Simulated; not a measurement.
A nudged elastic band was laid between two geometries of BClH2 + H (5 atoms, charge 0, multiplicity 2).

The calculation used UKS PBE0-D4/def2-SVP.

- movable images: 5
- climbing image: yes
- spring: 5.0 eV/Å²
- optimiser: quadratic models (default)
- start path: through a guess of the saddle point
- force threshold: 0.05 eV/Å
- iteration limit: 60
- end points: relaxed

First end point:

```xyz
5
Properties=species:S:1:pos:R:3
B -0.006 0.000 -0.325
H 0.015 0.000 0.877
H 0.985 0.000 -1.006
Cl -1.553 0.000 -1.118
H -0.020 0.000 3.887
```

Last end point:

```xyz
5
Properties=species:S:1:pos:R:3
B -0.074 0.000 -0.661
H 0.030 0.000 2.462
H 0.989 0.000 -1.232
Cl -1.585 0.000 -1.477
H 0.059 0.000 3.224
```

**Question.** What changes between the two ends?

**Answer.** Bonds broken: B1–H2. Bonds formed: H2–H5. BClH2 + H becomes BClH + H2.

**Question.** What energy profile does the band end with?

**Answer.** It converged. The highest image is number 3 of 0 to 6, 34.6 kJ/mol above the first end and 23.1 kJ/mol above the last; the last end lies 11.5 kJ/mol above the first. A vibrational analysis at the climbing image gives 2 clearly imaginary modes (787i, 384i cm⁻¹): a point of higher order. A lower path may pass nearby, or the ends, which weren't checked, may share the extra mode.

| image | path coordinate (Å) | energy (kJ/mol) | B1–H2 (Å) | H2–H5 (Å) |
| --- | --- | --- | --- | --- |
| 0 | 0.00 | 0.0 | 1.20 | 3.01 |
| 1 | 0.58 | 0.9 | 1.20 | 2.37 |
| 2 | 1.15 | 7.6 | 1.21 | 1.72 |
| 3 | 1.73 | 34.6 | 1.57 | 0.91 |
| 4 | 2.29 | 19.4 | 2.16 | 0.78 |
| 5 | 2.85 | 12.5 | 2.68 | 0.76 |
| 6 | 3.41 | 11.5 | 3.12 | 0.76 |

**Question.** What is the geometry of the highest image?

**Answer.** 
```xyz
5
Properties=species:S:1:pos:R:3
B -0.005 0.000 -0.066
H -0.011 0.000 1.504
H 1.024 0.000 -0.694
Cl -1.543 0.000 -0.843
H -0.045 0.000 2.414
```

Run time: 28 s on 1 thread of Intel(R) Xeon(R) 6975P-C (Granite Rapids) (shared host), peak memory 0.13 GiB.
